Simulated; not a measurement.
`OC1C=C1`, charge 0, multiplicity 1.

Task: Give a relaxed structure at PBE0-D4/def2-TZVP. (Estimate.)

Result: The calculation gave: 
Cartesian coordinates in Å:
```
O 1.062 -1.147 0.029
C 0.048 -0.253 0.416
C -0.977 0.072 -0.582
C -0.136 1.022 -0.315
H 1.785 -1.072 0.657
H -0.205 -0.342 1.475
H -1.808 -0.294 -1.163
H 0.230 2.015 -0.518
```

Wall-clock time of a run on this molecule: PBE0-D4/def2-TZVP vibrational analysis, 1.7 min. It ran on 2 threads of Intel Xeon Platinum 8375C. Shared host; development build.
